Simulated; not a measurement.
**Isomers**

Structures of C3H2F (charge +1), closed shell, relaxed at PBE0-D4/def2-TZVP (vibrations not checked; lower isomers may exist, and structures with a doubtful reference or unclear bonds are left out). Program: an electronic-structure code. Basis: def2-TZVPP. Cores are frozen in the correlated methods. B3LYP uses VWN-RPA correlation.

Question: Rank them by CCSD(T) energy, lowest first, and give each one's height above the lowest. Links in brackets join atoms within 1.22 times the sum of their covalent radii (1.1 for two metals). (An estimate is asked for; the value comes from the calculation.)
A.
C₃H₂F ([CH2][C][C][F]), total charge +1
```
6
angstrom
C -0.3506 1.0232 -0.1618
C 0.0776 -0.2262 0.0358
C 0.4699 -1.3711 0.2169
F 0.8612 -2.5131 0.3975
H -0.5426 1.3927 -1.1692
H -0.5155 1.6946 0.6809
```
B.
C₃H₂F ([F][C]1[CH][CH]1), total charge +1
```
6
angstrom
F -0.4645 -1.8243 0.7195
C -0.1760 -0.6913 0.2726
C 0.6508 0.1062 -0.4464
C -0.4638 0.6279 0.1569
H 1.5292 0.2811 -1.0561
H -1.0756 1.5003 0.3536
```
C.
C₃H₂F ([CH][C][CH][F]), total charge +1
```
6
angstrom
C -0.3790 1.0670 -1.0131
C -0.0926 0.2027 -0.2113
C 0.2952 -0.7166 0.7175
F -0.3182 -1.8096 0.8402
H -0.6443 1.8250 -1.7292
H 1.1390 -0.5686 1.3959
```

Answer: Computed: B (0.0 kJ/mol), C (68.4 kJ/mol), A (131.7 kJ/mol). Heights count from the lowest.

Question: Do PBE-D4, r2SCAN-D4, PBE0-D4, B3LYP-D4, wB97M-V, HF, MP2 give the same order? (A judgement: the text doesn't fix the answer.)

Answer: By the calculation: All do.

No T1 diagnostic of these runs exceeds 0.021. The restricted Hartree–Fock reference is unstable towards an unrestricted one at one or more of these structures.

For scale, one of the runs: CCSD(T)/def2-TZVPP, 152 basis functions, launched by `dft run in.yaml --threads 2 --pin off --events-out ev --progress --plain --max-ram 4352MiB`. Hardware: 2 CPU threads of an Arm Neoverse V1, shared host. Wall time 23 s; peak host memory 1.1 GiB.
